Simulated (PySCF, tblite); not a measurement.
# C2H7N: deprotonation, NMR shifts

Aim: compute the deprotonation, NMR shifts of C2H7N (`CNC`).

Programs: tblite 0.8.0 and PySCF 2.14.0, with routines of our own; each step states its level. All values are computed. Atoms count from 0.

## 1. The system as given

10 atoms, charge 0, multiplicity 1; geometry from: start built from the parent or by distance geometry.

## 2. Relaxing the molecule with GFN2-xTB

What the job is given:

```
{"job": {"kind": "relax", "xc": "GFN2-xTB", "basis": "xTB"}, "charge": 0, "multiplicity": 1}
C      1.204800     0.205800     0.111400
N      0.015400    -0.206800    -0.613800
C     -1.206300     0.007200     0.073500
H      1.839600    -0.634800     0.377000
H      1.012900     0.779000     1.042500
H      1.799000     0.844200    -0.570300
H      0.099100    -1.150400    -1.036800
H     -1.666600    -0.963000     0.290700
H     -1.889000     0.483100    -0.688600
H     -1.191100     0.644900     0.969300
```

Command:

```console
> OMP_NUM_THREADS=1 python redox_run.py task.json out
```

One launch serves the whole session: the jobs run in the order shown.

Standard output:

```text
step      E/eV     max force
  0    -292.22544    2.234
  1    -292.32494    0.711
  2    -292.36902    0.542
  3    -292.40308    0.409
  4    -292.41097    0.199
  5    -292.41415    0.161
  6    -292.41730    0.171
  7    -292.41987    0.152
  8    -292.42164    0.125
  9    -292.42275    0.101
 10    -292.42380    0.109
 11    -292.42536    0.146
 12    -292.42798    0.193
 13    -292.43272    0.292
 14    -292.44055    0.405
 15    -292.44870    0.387
 16    -292.45777    0.325
 17    -292.46952    0.277
 18    -292.47762    0.359
 19    -292.49634    0.590
 20    -292.51358    0.721
 21    -292.53672    0.523
 22    -292.55493    0.512
 23    -292.57616    0.400
 24    -292.58580    0.311
 25    -292.60030    0.274
 26    -292.61517    0.282
 27    -292.62435    0.231
 28    -292.62839    0.145
 29    -292.63117    0.132
 30    -292.63311    0.179
 31    -292.63459    0.130
 32    -292.63566    0.088
 33    -292.63622    0.066
 34    -292.63652    0.054
 35    -292.63672    0.045
 36    -292.63687    0.034
 37    -292.63695    0.019
 38    -292.63699    0.017
 39    -292.63702    0.016
 40    -292.63706    0.022
 41    -292.63710    0.018
 42    -292.63713    0.018
 43    -292.63716    0.017
 44    -292.63720    0.017
 45    -292.63724    0.017
 46    -292.63727    0.018
 47    -292.63730    0.017
 48    -292.63735    0.020
 49    -292.63744    0.034
 50    -292.63757    0.040
 51    -292.63770    0.031
 52    -292.63777    0.019
 53    -292.63780    0.017
 54    -292.63783    0.016
 55    -292.63784    0.012
 56    -292.63785    0.005
```

Along the way: (not every step is listed)

| step | energy from step 0 (eV) | largest force (eV/Å) |
| --- | --- | --- |
| 0 | 0.0000 | 2.2344 |
| 1 | -0.0995 | 0.7112 |
| 2 | -0.1436 | 0.5415 |
| 3 | -0.1776 | 0.4092 |
| 4 | -0.1855 | 0.1993 |
| 5 | -0.1887 | 0.1608 |
| 6 | -0.1919 | 0.1713 |
| 7 | -0.1944 | 0.1520 |
| 8 | -0.1962 | 0.1249 |
| 12 | -0.2025 | 0.1930 |
| 16 | -0.2323 | 0.3253 |
| 20 | -0.2881 | 0.7208 |
| 24 | -0.3604 | 0.3112 |
| 28 | -0.4030 | 0.1446 |
| 32 | -0.4102 | 0.0882 |
| 36 | -0.4114 | 0.0339 |
| 40 | -0.4116 | 0.0218 |
| 44 | -0.4118 | 0.0166 |
| 48 | -0.4119 | 0.0196 |
| 51 | -0.4123 | 0.0313 |
| 52 | -0.4123 | 0.0192 |
| 53 | -0.4124 | 0.0172 |
| 54 | -0.4124 | 0.0157 |
| 55 | -0.4124 | 0.0122 |
| 56 | -0.4124 | 0.0049 |

Distances of close pairs at the start and the end, largest changes first:

```
 bond  before (Å)  after (Å)  change (Å)
C2–H8       1.128      1.088      -0.040
N1–C2       1.418      1.448      +0.030
N1–H6       1.037      1.016      -0.021
C0–H4       1.110      1.090      -0.020
C0–H5       1.107      1.088      -0.019
C0–H3       1.086      1.102      +0.015
C2–H9       1.100      1.090      -0.009
C2–H7       1.096      1.102      +0.006
```

The next job starts from the end point, and lists it.

## 3. Infrared spectrum with GFN2-xTB

What the job is given:

```
{"job": {"kind": "ir", "xc": "GFN2-xTB", "basis": "xTB"}, "charge": 0, "multiplicity": 1}
C      1.193556     0.165281     0.131870
N      0.000822     0.188810    -0.688774
C     -1.205101    -0.055716     0.074349
H      1.331404    -0.779604     0.681096
H      1.130287     0.975331     0.859169
H      2.063935     0.332604    -0.499807
H      0.082344    -0.507218    -1.424794
H     -1.193884    -1.011976     0.620993
H     -2.060164    -0.047551    -0.599045
H     -1.325434     0.749348     0.799888
```

Standard output:

```text
mode    cm-1     km/mol
  1     222.5      0.15
  2     258.1      2.54
  3     395.2      4.82
  4     823.1     96.34
  5     972.4      9.26
  6    1014.4     13.47
  7    1068.3      1.56
  8    1173.0     20.86
  9    1177.0     13.46
 10    1234.7      0.43
 11    1396.1      3.29
 12    1420.6     12.99
 13    1422.2      1.16
 14    1485.8      2.07
 15    1492.3      5.20
 16    1498.0      5.58
 17    1502.9      2.57
 18    2842.2     24.71
 19    2850.9    185.61
 20    3000.0      2.57
 21    3003.5     64.40
 22    3024.0     61.60
 23    3024.8     21.31
 24    3351.3     18.79
ZPE 237.181  H(298)-E 251.257  G(298)-E 170.245 kJ/mol  S 271.71 J/(mol K)
```

Which atoms move in the most intense modes:

| cm⁻¹ | km/mol | atoms |
| --- | --- | --- |
| 823 | 96.3 | H6 66 %, N1 12 % |
| 1173 | 20.9 | N1 18 %, H7 16 %, H3 16 %, C2 10 % |
| 2842 | 24.7 | H3 48 %, H7 44 % |
| 2851 | 185.6 | H7 48 %, H3 45 % |
| 3004 | 64.4 | H9 54 %, H4 39 % |
| 3024 | 61.6 | H8 73 %, H5 19 % |
| 3025 | 21.3 | H5 73 %, H8 20 % |
| 3351 | 18.8 | H6 94 % |

## 4. Geometry optimisation at PBE0-D3(BJ)/ma-def2-SVP

Settings changed since step 3:

```diff
@@ -1,2 +1,2 @@
-{"job": {"kind": "ir", "xc": "GFN2-xTB", "basis": "xTB"}, "charge": 0, "multiplicity": 1}
+{"job": {"xc": "PBE0", "basis": "ma-def2-SVP", "d3": "d3bj", "grid": 1, "kind": "geom"}, "charge": 0, "multiplicity": 1}
 C      1.193556     0.165281     0.131870
```

Standard output:

```text
step   0  E = -134.90768276  max force = 0.010389
step   1  E = -134.90860107  max force = 0.001665
step   2  E = -134.90862860  max force = 0.000298
step   3  E = -134.90863245  max force = 0.000122
optimisation converged
```

Wall time 8.4 s (1 thread of Intel Xeon Platinum 8488C, shared host).

Along the way:

| step | energy from step 0 (eV) | largest force component (eV/Å) |
| --- | --- | --- |
| 0 | 0.0000 | 0.5342 |
| 1 | -0.0250 | 0.0856 |
| 2 | -0.0257 | 0.0153 |
| 3 | -0.0258 | 0.0063 |

Distances of close pairs at the start and the end, largest changes first:

| bond | before (Å) | after (Å) | change (Å) |
| --- | --- | --- | --- |
| C2–H9 | 1.090 | 1.103 | +0.012 |
| C0–H4 | 1.090 | 1.103 | +0.012 |
| C0–H5 | 1.088 | 1.100 | +0.012 |
| C2–H8 | 1.088 | 1.100 | +0.012 |
| C2–H7 | 1.102 | 1.113 | +0.011 |
| C0–H3 | 1.102 | 1.113 | +0.011 |
| N1–C2 | 1.448 | 1.441 | -0.007 |
| C0–N1 | 1.448 | 1.441 | -0.007 |

The final coordinates are the input of the step that follows.

```
                         at the end point                 value
  point group (found at 0.08 Å tolerance)                    Cs
rotational constants (GHz, main isotopes)  35.329, 9.308, 8.248
                        dipole moment (D)                  0.99
```

## 5. Harmonic vibrations (C2H7N): PBE0-D3(BJ)/ma-def2-SVP

What the job is given:

```
{"job": {"xc": "PBE0", "basis": "ma-def2-SVP", "d3": "d3bj", "grid": 2, "kind": "hessian"}, "charge": 0, "multiplicity": 1}
C      1.203534     0.151831     0.110065
N     -0.008169     0.184522    -0.668744
C     -1.209289    -0.054738     0.089675
H      1.360794    -0.796921     0.669778
H      1.192476     0.968258     0.851257
H      2.076981     0.313663    -0.539056
H      0.052853    -0.449089    -1.459975
H     -1.210164    -1.014634     0.652463
H     -2.085340    -0.049277    -0.575912
H     -1.353856     0.753828     0.825405
```

Standard output:

```text
coarse grid: 7576 points
cycle   1  E = -134.8725496232  dE =  5.774e-02  |g| = 2.764e-01  |ddm| = 2.910e+00
cycle   2  E = -134.8662357110  dE =  6.314e-03  |g| = 3.340e-01  |ddm| = 1.018e+00
cycle   3  E = -134.8934601036  dE = -2.722e-02  |g| = 4.014e-02  |ddm| = 5.513e-01
cycle   4  E = -134.8937454480  dE = -2.853e-04  |g| = 1.535e-02  |ddm| = 5.138e-02
cycle   5  E = -134.8937949261  dE = -4.948e-05  |g| = 3.245e-03  |ddm| = 1.818e-02
cycle   6  E = -134.8937973264  dE = -2.400e-06  |g| = 3.423e-04  |ddm| = 5.222e-03
final grid: 71016 points
cycle   7  E = -134.9086315729  dE = -1.365e-05  |g| = 6.290e-03  |ddm| = 2.549e-02
cycle   8  E = -134.9086276052  dE =  3.968e-06  |g| = 7.481e-03  |ddm| = 1.409e-02
cycle   9  E = -134.9086418796  dE = -1.427e-05  |g| = 6.398e-04  |ddm| = 7.843e-03
cycle  10  E = -134.9086419644  dE = -8.488e-08  |g| = 1.186e-04  |ddm| = 8.806e-04
cycle  11  E = -134.9086419673  dE = -2.879e-09  |g| = 1.583e-05  |ddm| = 1.156e-04
cycle  12  E = -134.9086419674  dE = -6.526e-11  |g| = 2.876e-06  |ddm| = 3.468e-05
converged SCF energy = -134.9086419674

mode    cm-1
  1     232.2
  2     264.9
  3     380.6
  4     736.5
  5     975.7
  6    1033.9
  7    1103.5
  8    1178.0
  9    1234.7
 10    1259.8
 11    1423.2
 12    1448.2
 13    1452.8
 14    1466.3
 15    1471.4
 16    1493.0
 17    1507.2
 18    2955.0
 19    2959.4
 20    3083.1
 21    3086.2
 22    3147.4
 23    3147.7
 24    3606.1
ZPE 243.121  H(298)-E 257.208  G(298)-E 176.212 kJ/mol  S 271.66 J/(mol K)
```

It took 92 s on 1 thread of Intel Xeon Platinum 8488C, shared host; peak memory 1.3 GiB.

Zero-point energy 243.12 kJ/mol (xTB gave 237.18).

## 6. Single point (C₂H₇N): wB97X-D3(BJ)/ma-def2-TZVP

Geometry: PBE0-D3(BJ)/ma-def2-SVP.

Settings changed since step 5:

```diff
@@ -1,2 +1,2 @@
-{"job": {"xc": "PBE0", "basis": "ma-def2-SVP", "d3": "d3bj", "grid": 2, "kind": "hessian"}, "charge": 0, "multiplicity": 1}
+{"job": {"kind": "sp", "xc": "wB97X", "basis": "ma-def2-TZVP", "d3": "d3bj", "grid": 2}, "charge": 0, "multiplicity": 1}
 C      1.203534     0.151831     0.110065
```

Standard output:

```text
coarse grid: 7576 points
cycle   1  E = -135.2792942754  dE =  1.612e-01  |g| = 2.377e-01  |ddm| = 1.941e+00
cycle   2  E = -135.2885860599  dE = -9.292e-03  |g| = 1.644e-01  |ddm| = 3.361e-01
cycle   3  E = -135.2934873869  dE = -4.901e-03  |g| = 3.792e-02  |ddm| = 1.318e-01
cycle   4  E = -135.2938041897  dE = -3.168e-04  |g| = 6.533e-03  |ddm| = 3.216e-02
cycle   5  E = -135.2938206127  dE = -1.642e-05  |g| = 1.330e-03  |ddm| = 1.089e-02
cycle   6  E = -135.2938219983  dE = -1.386e-06  |g| = 3.910e-04  |ddm| = 4.067e-03
final grid: 71016 points
cycle   7  E = -135.2824794535  dE = -2.877e-05  |g| = 2.375e-03  |ddm| = 2.134e-02
cycle   8  E = -135.2824803504  dE = -8.969e-07  |g| = 1.494e-03  |ddm| = 2.849e-03
cycle   9  E = -135.2824808485  dE = -4.981e-07  |g| = 1.723e-04  |ddm| = 9.306e-04
cycle  10  E = -135.2824808624  dE = -1.394e-08  |g| = 6.947e-05  |ddm| = 3.590e-04
cycle  11  E = -135.2824808639  dE = -1.484e-09  |g| = 2.645e-05  |ddm| = 9.464e-05
converged SCF energy = -135.2824808639
```

Wall time 5.6 s (1 thread of Intel Xeon Platinum 8488C, shared host); peak memory 0.57 GiB.

## 7. Relaxing the molecule with GFN2-xTB

This step treats C₂H₆N−, `C[N-]C`.

What the job is given:

```
{"job": {"kind": "relax", "xc": "GFN2-xTB", "basis": "xTB"}, "charge": -1, "multiplicity": 1}
C      1.219800     0.145700     0.104800
N     -0.018900     0.193200    -0.691800
C     -1.191800    -0.062400     0.092900
H      1.358300    -0.782300     0.649200
H      1.189300     0.964400     0.862600
H      2.066000     0.311900    -0.547800
H     -1.209700    -1.008800     0.641500
H     -2.073900    -0.040300    -0.570900
H     -1.344800     0.747000     0.824200
```

Standard output:

```text
step      E/eV     max force
  0    -281.91130    2.734
  1    -282.06921    1.181
  2    -282.12372    0.462
  3    -282.13102    0.262
  4    -282.13737    0.157
  5    -282.13948    0.159
  6    -282.14172    0.105
  7    -282.14239    0.074
  8    -282.14298    0.080
  9    -282.14335    0.086
 10    -282.14360    0.054
 11    -282.14378    0.041
 12    -282.14403    0.052
 13    -282.14438    0.079
 14    -282.14479    0.082
 15    -282.14507    0.045
 16    -282.14520    0.026
 17    -282.14526    0.020
 18    -282.14529    0.017
 19    -282.14530    0.007
```

Step by step:

| step | energy from step 0 (eV) | largest force (eV/Å) |
| --- | --- | --- |
| 0 | 0.0000 | 2.7336 |
| 1 | -0.1579 | 1.1809 |
| 2 | -0.2124 | 0.4623 |
| 3 | -0.2197 | 0.2619 |
| 4 | -0.2261 | 0.1568 |
| 5 | -0.2282 | 0.1594 |
| 6 | -0.2304 | 0.1052 |
| 7 | -0.2311 | 0.0740 |
| 8 | -0.2317 | 0.0799 |
| 9 | -0.2321 | 0.0858 |
| 10 | -0.2323 | 0.0542 |
| 11 | -0.2325 | 0.0415 |
| 12 | -0.2327 | 0.0524 |
| 13 | -0.2331 | 0.0791 |
| 14 | -0.2335 | 0.0819 |
| 15 | -0.2338 | 0.0448 |
| 16 | -0.2339 | 0.0262 |
| 17 | -0.2340 | 0.0205 |
| 18 | -0.2340 | 0.0168 |
| 19 | -0.2340 | 0.0071 |

Distances of close pairs at the start and the end, largest changes first:

```
 bond  before (Å)  after (Å)  change (Å)
C0–N1       1.474      1.395      -0.078
C0–H3       1.085      1.149      +0.064
C2–H6       1.094      1.148      +0.054
C2–H8       1.102      1.149      +0.047
N1–C2       1.434      1.395      -0.039
C0–H4       1.116      1.148      +0.032
C0–H5       1.081      1.100      +0.018
C2–H7       1.104      1.100      -0.004
```

The final coordinates are the input of the step that follows.

## 8. Vibrational analysis with GFN2-xTB

What the job is given:

```
{"job": {"kind": "ir", "xc": "GFN2-xTB", "basis": "xTB"}, "charge": -1, "multiplicity": 1}
C      1.139190     0.160771     0.072349
N     -0.004016     0.159685    -0.727113
C     -1.141217    -0.034841     0.057116
H      1.321220    -0.803751     0.668972
H      1.167269     0.968947     0.887847
H      2.035969     0.313844    -0.545515
H     -1.162464    -1.015171     0.655050
H     -2.042453    -0.039031    -0.573066
H     -1.319409     0.758067     0.868931
```

Standard output:

```text
mode    cm-1     km/mol
  1     252.7     20.21
  2     293.4      0.00
  3     397.7      5.50
  4     965.1    142.89
  5    1060.2    253.94
  6    1068.6    300.55
  7    1084.2      0.03
  8    1093.3     93.82
  9    1207.5     82.62
 10    1417.5    204.32
 11    1441.0     48.13
 12    1444.5      0.04
 13    1460.9     91.06
 14    1529.7      0.01
 15    1541.5     77.67
 16    2064.8      0.01
 17    2118.8   1155.83
 18    2263.7    318.35
 19    2397.3    775.61
 20    2847.2    406.53
 21    2857.7     87.30
ZPE 184.269  H(298)-E 197.928  G(298)-E 119.853 kJ/mol  S 261.86 J/(mol K)
```

The strongest bands and the atoms that carry them (share of the mass-weighted mode):

```
cm⁻¹  km/mol                               atoms
 965   142.9           C2 28 %, C0 28 %, N1 26 %
1060   253.9           C2 24 %, C0 24 %, N1 21 %
1069   300.6  N1 25 %, H5 13 %, H7 13 %, C0 11 %
1418   204.3  H8 15 %, H4 15 %, H6 15 %, H3 15 %
2119  1155.8  H3 24 %, H8 23 %, H4 23 %, H6 23 %
2264   318.4  H6 24 %, H4 24 %, H8 23 %, H3 23 %
2397   775.6  H4 24 %, H6 24 %, H3 24 %, H8 24 %
2847   406.5                    H5 47 %, H7 46 %
```

## 9. Relaxing the molecule at PBE0-D3(BJ)/ma-def2-SVP

This step treats C₂H₆N−, `C[N-]C`.

Settings changed since step 8:

```diff
@@ -1,2 +1,2 @@
-{"job": {"kind": "ir", "xc": "GFN2-xTB", "basis": "xTB"}, "charge": -1, "multiplicity": 1}
+{"job": {"xc": "PBE0", "basis": "ma-def2-SVP", "d3": "d3bj", "grid": 1, "kind": "geom"}, "charge": -1, "multiplicity": 1}
 C      1.139190     0.160771     0.072349
```

Standard output:

```text
step   0  E = -134.26239448  max force = 0.007714
step   1  E = -134.26282497  max force = 0.002810
step   2  E = -134.26285597  max force = 0.000519
step   3  E = -134.26285743  max force = 0.000126
optimisation converged
```

It took 8 s on 1 thread of Intel Xeon Platinum 8488C, shared host.

The steps of the relaxation:

```csv
step,energy from step 0 (eV),largest force component (eV/Å)
0,0.0000,0.3967
1,-0.0117,0.1445
2,-0.0126,0.0267
3,-0.0126,0.0065
```

Distances of close pairs at the start and the end, largest changes first:

| bond | before (Å) | after (Å) | change (Å) |
| --- | --- | --- | --- |
| C2–H7 | 1.100 | 1.111 | +0.011 |
| C0–H5 | 1.100 | 1.111 | +0.011 |
| C0–N1 | 1.395 | 1.399 | +0.004 |
| C2–H8 | 1.149 | 1.145 | -0.004 |
| C0–H3 | 1.149 | 1.145 | -0.004 |
| N1–C2 | 1.395 | 1.399 | +0.004 |
| C0–H4 | 1.148 | 1.145 | -0.004 |
| C2–H6 | 1.148 | 1.145 | -0.004 |

The next job starts from the end point, and lists it.

```
                         at the end point                  value
  point group (found at 0.08 Å tolerance)                    C2v
rotational constants (GHz, main isotopes)  38.978, 10.217, 9.023
```

## 10. Harmonic vibrations (C2H6N−, C[N-]C, multiplicity 1): PBE0-D3(BJ)/ma-def2-SVP

What the job is given:

```
{"job": {"xc": "PBE0", "basis": "ma-def2-SVP", "d3": "d3bj", "grid": 2, "kind": "hessian"}, "charge": -1, "multiplicity": 1}
C      1.133512     0.211721     0.083736
N     -0.046738     0.603117    -0.557780
C     -1.144197     0.006858     0.072355
H      1.329428    -0.916048     0.095682
H      1.195841     0.483681     1.193775
H      2.034345     0.663471    -0.382974
H     -1.135877    -1.137936     0.083321
H     -2.106493     0.291182    -0.403617
H     -1.265086     0.262232     1.181529
```

Standard output:

```text
coarse grid: 6960 points
cycle   1  E = -134.1235412680  dE =  1.195e-01  |g| = 6.279e-01  |ddm| = 2.783e+00
cycle   2  E = -131.8937506833  dE =  2.230e+00  |g| = 2.324e+00  |ddm| = 6.048e+01
cycle   3  E = -134.2402752701  dE = -2.347e+00  |g| = 1.589e-01  |ddm| = 6.042e+01
cycle   4  E = -134.2438528745  dE = -3.578e-03  |g| = 1.186e-01  |ddm| = 3.708e-01
cycle   5  E = -134.2472507994  dE = -3.398e-03  |g| = 1.728e-02  |ddm| = 1.254e-01
cycle   6  E = -134.2473214179  dE = -7.062e-05  |g| = 3.862e-03  |ddm| = 2.089e-02
cycle   7  E = -134.2473257610  dE = -4.343e-06  |g| = 9.139e-04  |ddm| = 9.361e-03
final grid: 65640 points
cycle   8  E = -134.2628672357  dE = -9.131e-06  |g| = 4.646e-03  |ddm| = 2.013e-02
cycle   9  E = -134.2628600934  dE =  7.142e-06  |g| = 6.923e-03  |ddm| = 1.932e-02
cycle  10  E = -134.2628731555  dE = -1.306e-05  |g| = 1.159e-03  |ddm| = 1.254e-02
cycle  11  E = -134.2628734550  dE = -2.995e-07  |g| = 1.156e-04  |ddm| = 1.729e-03
cycle  12  E = -134.2628734590  dE = -4.033e-09  |g| = 2.136e-05  |ddm| = 7.118e-04
cycle  13  E = -134.2628734593  dE = -3.197e-10  |g| = 4.635e-06  |ddm| = 3.271e-04
cycle  14  E = -134.2628734593  dE = -2.291e-11  |g| = 1.997e-06  |ddm| = 1.045e-04
converged SCF energy = -134.2628734593

mode    cm-1
  1     296.5
  2     331.8
  3     410.5
  4    1007.4
  5    1093.3
  6    1105.6
  7    1109.6
  8    1183.7
  9    1289.7
 10    1392.1
 11    1396.7
 12    1400.4
 13    1418.9
 14    1441.7
 15    1454.5
 16    2526.2
 17    2542.2
 18    2577.8
 19    2656.7
 20    2982.2
 21    2983.9
ZPE 194.999  H(298)-E 208.294  G(298)-E 130.934 kJ/mol  S 259.47 J/(mol K)
```

Wall time 79 s (1 thread of Intel Xeon Platinum 8488C, shared host); peak memory 1.2 GiB.

Zero-point energy 195.00 kJ/mol (xTB gave 184.27).

## 11. Single point (C₂H₆N−, C[N-]C, multiplicity 1): wB97X-D3(BJ)/ma-def2-TZVP

Geometry: PBE0-D3(BJ)/ma-def2-SVP.

Settings changed since step 10:

```diff
@@ -1,2 +1,2 @@
-{"job": {"xc": "PBE0", "basis": "ma-def2-SVP", "d3": "d3bj", "grid": 2, "kind": "hessian"}, "charge": -1, "multiplicity": 1}
+{"job": {"kind": "sp", "xc": "wB97X", "basis": "ma-def2-TZVP", "d3": "d3bj", "grid": 2}, "charge": -1, "multiplicity": 1}
 C      1.133512     0.211721     0.083736
```

Standard output:

```text
coarse grid: 6960 points
cycle   1  E = -134.5387504563  dE =  1.626e-01  |g| = 6.061e-01  |ddm| = 1.935e+00
cycle   2  E = -134.4690828414  dE =  6.967e-02  |g| = 8.637e-01  |ddm| = 2.534e+00
cycle   3  E = -134.6422644617  dE = -1.732e-01  |g| = 2.947e-02  |ddm| = 1.731e+00
cycle   4  E = -134.6426576140  dE = -3.932e-04  |g| = 9.090e-03  |ddm| = 1.451e-01
cycle   5  E = -134.6426987917  dE = -4.118e-05  |g| = 3.661e-03  |ddm| = 4.854e-02
cycle   6  E = -134.6427057953  dE = -7.004e-06  |g| = 1.330e-03  |ddm| = 1.559e-02
final grid: 65640 points
cycle   7  E = -134.6321574996  dE = -2.417e-05  |g| = 2.391e-03  |ddm| = 2.222e-02
cycle   8  E = -134.6321584449  dE = -9.453e-07  |g| = 1.739e-03  |ddm| = 4.259e-03
cycle   9  E = -134.6321591633  dE = -7.184e-07  |g| = 1.845e-04  |ddm| = 1.357e-03
cycle  10  E = -134.6321591976  dE = -3.433e-08  |g| = 1.278e-04  |ddm| = 9.025e-04
cycle  11  E = -134.6321592038  dE = -6.207e-09  |g| = 3.832e-05  |ddm| = 2.397e-04
converged SCF energy = -134.6321592038
```

Run time: 4.6 s. Hardware: 1 thread of Intel Xeon Platinum 8488C, shared host; peak memory 0.57 GiB.

## 12. Single point (C₂H₆N radical): wB97X-D3(BJ)/ma-def2-TZVP

Geometry: PBE0-D3(BJ)/ma-def2-SVP, that of another charge or spin state.

Settings changed since step 11:

```diff
@@ -1,2 +1,2 @@
-{"job": {"kind": "sp", "xc": "wB97X", "basis": "ma-def2-TZVP", "d3": "d3bj", "grid": 2}, "charge": -1, "multiplicity": 1}
+{"job": {"kind": "sp", "xc": "wB97X", "basis": "ma-def2-TZVP", "d3": "d3bj", "grid": 2}, "charge": 0, "multiplicity": 2}
 C      1.133512     0.211721     0.083736
```

Standard output:

```text
final grid: 65640 points
cycle   1  E = -134.5569355930  dE = -2.101e-02  |g| = 3.610e-01  |ddm| = 6.228e-01
cycle   2  E = -134.5638410704  dE = -6.905e-03  |g| = 3.312e-01  |ddm| = 3.837e-01
cycle   3  E = -134.6116043104  dE = -4.776e-02  |g| = 1.684e-02  |ddm| = 2.197e-01
cycle   4  E = -134.6119328643  dE = -3.286e-04  |g| = 9.534e-03  |ddm| = 3.114e-02
cycle   5  E = -134.6120207095  dE = -8.785e-05  |g| = 2.440e-03  |ddm| = 1.313e-02
cycle   6  E = -134.6120340129  dE = -1.330e-05  |g| = 4.754e-04  |ddm| = 6.909e-03
cycle   7  E = -134.6120343915  dE = -3.786e-07  |g| = 1.710e-04  |ddm| = 1.063e-03
cycle   8  E = -134.6120344360  dE = -4.450e-08  |g| = 4.500e-05  |ddm| = 4.560e-04
cycle   9  E = -134.6120344398  dE = -3.810e-09  |g| = 1.295e-05  |ddm| = 1.324e-04
converged SCF energy = -134.6120344398
```

It took 8.3 s on 1 thread of Intel Xeon Platinum 8488C, shared host; peak memory 0.59 GiB.

(Continued in part 2 of 3.)
